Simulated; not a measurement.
input.yaml

```yaml
crystal:
  periodic: [false, false, false]
  atoms:
    - { symbol: B, position_ang: [0.0, 0.0, 0.0] }
    - { symbol: Cl, position_ang: [0.0, 0.0, 2.11] }
    - { symbol: H, position_ang: [1.0305, 0.0, -0.595] }
    - { symbol: Cl, position_ang: [-1.6108, 0.0, -0.93] }
    - { symbol: H, position_ang: [0.0, 0.0, 3.78] }
magnetization:
  spin_polarized: true
  initial_magnetization: 1
basis:
  gaussian: { orbitals: def2-SVP }
hamiltonian:
  xc: b3lyp
  dispersion: d4
relax:
  f_tol: 0.15
  max_steps: 25
  restrain:
    - { distance: [1, 4], at: 1.37, k: 30.0 }
    - { distance: [0, 1], at: 3.06, k: 30.0 }
output:
  orbitals: {}
```

Run as:

```bash
$ dft run input.yaml --threads 2 --pin off --max-ram 3072MiB --backend cpu --events-out ev --progress --plain --runs-dir out
```

Hardware: 2 threads of Arm Neoverse V1, with other jobs on the host.

Roughly how long does this run take, and how much memory?

11 s, with a peak of 0.14 GiB, for 7 ionic steps.
